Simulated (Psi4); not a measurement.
# DSD-PBEP86/def2-SVPD (density fitting for correlation) run of C3HN (SMILES C#CC#N)

Aim: the vertical singlet–triplet gap of C3HN at DSD-PBEP86/def2-SVPD (density fitting for correlation), from 2 runs. 

The results are computed with Psi4 1.11.

**1. The structure to begin with**

C3HN has 5 atoms, charge 0, and is taken as a singlet. As SMILES, `C#CC#N`. Geometry: relaxed at PBE0-D4/def2-TZVP.

Bond lengths: C1–C2 1.201 Å, C2–C3 1.369 Å, C3–N4 1.154 Å, C1–H5 1.066 Å. Angles: C1–C2–C3 180.0°, C2–C3–N4 180.0°, C2–C1–H5 179.9°.

**2. A single-point energy at DSD-PBEP86/def2-SVPD (density fitting for correlation)**

c3hn.inp

```
memory 1600 mb

molecule {
  0 1
  C     -0.137800     1.253000     0.148800
  C     -0.000300     0.068900     0.002100
  C      0.157500    -1.280600    -0.165000
  N      0.291100    -2.418400    -0.305600
  H     -0.260600     2.303500     0.278300
  symmetry c1
}

set globals {
  basis def2-SVPD
  puream true
  e_convergence 1e-09
  d_convergence 1e-08
  scf_type pk
  dft_radial_points 99
  dft_spherical_points 590
  num_frozen_docc 4
}

energy('dsd-pbep86')
```

The run is started by

```sh
$ psi4 -n 1 c3hn.inp c3hn.out
```

c3hn.out, shortened:

```text
[...]
  Running in c1 symmetry.
[...]
  Nuclear repulsion =   77.250015080974137
[...]
  Multiplicity = 1
[...]
  Nalpha       = 13
  Nbeta        = 13
[...]
    Number of basis functions: 88
[...]
   @RKS iter   1:  -168.74251288460931   -9.37718e-01   4.19703e-03 ADIIS/DIIS
[...]
   @RKS iter  11:  -168.81282730114484   -1.73372e-12   1.12502e-09 DIIS
[...]
    Orbital Energies [Eh]
    ---------------------
    Doubly Occupied:
       1A    -15.173504     2A    -10.946743     3A    -10.938117
       4A    -10.934311     5A     -1.137583     6A     -0.997694
       7A     -0.834628     8A     -0.693636     9A     -0.522990
      10A     -0.510476    11A     -0.510476    12A     -0.398998
      13A     -0.398998
[...]
  @RKS Final Energy:  -168.81282730114484
   => Energetics <=
    Nuclear Repulsion Energy =             77.2500150809741370
    One-Electron Energy =                -379.3711370919816659
    Two-Electron Energy =                 139.9515091753341096
    DFT Exchange-Correlation Energy =      -6.6432144654714200
    Empirical Dispersion Energy =           0.0000000000000000
    VV10 Nonlocal Energy =                  0.0000000000000000
    Total Energy =                       -168.8128273011448357
[...]
 Multipole Moments:
 ------------------------------------------------------------------------------------
     Multipole            Electronic (a.u.)      Nuclear  (a.u.)        Total (a.u.)
 ------------------------------------------------------------------------------------
 L = 1.  Multiply by 2.5417464519 to convert [e a0] to [Debye]
 Dipole X            :          0.1348789           -0.3192847           -0.1844058
 Dipole Y            :         -1.1595899            2.7353105            1.5757206
 Dipole Z            :         -0.1434240            0.3381480            0.1947240
 Magnitude           :                                                    1.5983799
[...]
```

It took 15 s on 1 thread of AMD EPYC 7R43 (Zen 3), shared host; peak memory 0.96 GiB.

**3. The triplet**

run_ase.py

```python
import numpy as np
from ase.calculators.psi4 import Psi4
from ase import Atoms

atoms = Atoms(['C', 'C', 'C', 'N', 'H'], positions=[
    [-0.137800, 1.253000, 0.148800],
    [-0.000300, 0.068900, 0.002100],
    [0.157500, -1.280600, -0.165000],
    [0.291100, -2.418400, -0.305600],
    [-0.260600, 2.303500, 0.278300],
])
calc = Psi4(atoms=atoms, method='dsd-pbep86', basis='def2-SVPD', memory='1600MB', num_threads=1, charge=0, multiplicity=3, label='c3hn', reference='uks')
calc.psi4.set_options({'puream': True, 'e_convergence': 1e-09, 'd_convergence': 1e-08, 'scf_type': 'pk', 'dft_radial_points': 99, 'dft_spherical_points': 590, 'num_frozen_docc': 4, 'maxiter': 100})
atoms.calc = calc

print(f'energy: {atoms.get_potential_energy():.6f} eV')
```

The run is started by

```sh
$ python run_ase.py
```

c3hn.dat, shortened:

```text
[...]
  Running in c1 symmetry.
[...]
  Nuclear repulsion =   77.250015080974137
[...]
  Multiplicity = 3
[...]
  Nalpha       = 14
  Nbeta        = 12
[...]
    Number of basis functions: 88
[...]
   @UKS iter   1:  -168.57178864535362   -7.66994e-01   3.69956e-03 ADIIS/DIIS
[...]
   @UKS iter  24:  -168.65672783260138   -2.46985e-11   6.27587e-09 DIIS
[...]
   @S^2 Observed:                2.061017952E+00
[...]
    Orbital Energies [Eh]
    ---------------------
    Alpha Occupied:
       1A    -15.167659     2A    -10.963083     3A    -10.947418
       4A    -10.928409     5A     -1.151420     6A     -1.053953
       7A     -0.848333     8A     -0.707802     9A     -0.578996
      10A     -0.530738    11A     -0.515784    12A     -0.491422
      13A     -0.422397    14A     -0.237930
    Alpha Virtual:
      15A      0.016305    16A      0.057680    17A      0.089891
      18A      0.143273    19A      0.172605    20A      0.199334
      21A      0.224013    22A      0.249015    23A      0.249358
      24A      0.255924    25A      0.288541    26A      0.293653
[...]
  @UKS Final Energy:  -168.65672783260138
   => Energetics <=
    Nuclear Repulsion Energy =             77.2500150809741370
    One-Electron Energy =                -379.1069006625065185
    Two-Electron Energy =                 139.8557522559089534
    DFT Exchange-Correlation Energy =      -6.6555945069779492
    Empirical Dispersion Energy =           0.0000000000000000
    VV10 Nonlocal Energy =                  0.0000000000000000
    Total Energy =                       -168.6567278326013763
[...]
 Multipole Moments:
 ------------------------------------------------------------------------------------
     Multipole            Electronic (a.u.)      Nuclear  (a.u.)        Total (a.u.)
 ------------------------------------------------------------------------------------
 L = 1.  Multiply by 2.5417464519 to convert [e a0] to [Debye]
 Dipole X            :          0.1227483           -0.3192847           -0.1965364
 Dipole Y            :         -1.0563161            2.7353105            1.6789944
 Dipole Z            :         -0.1306544            0.3381480            0.2074936
 Magnitude           :                                                    1.7031448
[...]
```

The script printed:

```text
energy: -4596.464768 eV
```

It took 37 s on 1 thread of AMD EPYC 7R43 (Zen 3), shared host; peak memory 0.97 GiB.

**4. Outcome**

At DSD-PBEP86/def2-SVPD (density fitting for correlation), 4 core orbitals frozen:

```
                                                         quantity          value
                                            singlet: total energy  -169.10611 Eh
                       singlet: HOMO energy (SCF part's orbitals)      -10.86 eV
                       singlet: LUMO energy (SCF part's orbitals)        0.66 eV
                     singlet: HOMO–LUMO gap (SCF part's orbitals)       11.52 eV
                                            triplet: total energy  -168.91697 Eh
triplet: HOMO energy (SCF part's orbitals) (highest over α and β)       -6.47 eV
 triplet: LUMO energy (SCF part's orbitals) (lowest over α and β)       -3.16 eV
                                                    triplet: ⟨S²⟩          2.061
                 vertical energy of the triplet above the singlet       5.147 eV
```

**Reading.** At this shape the triplet lies 5.15 eV (119 kcal/mol) above the singlet.
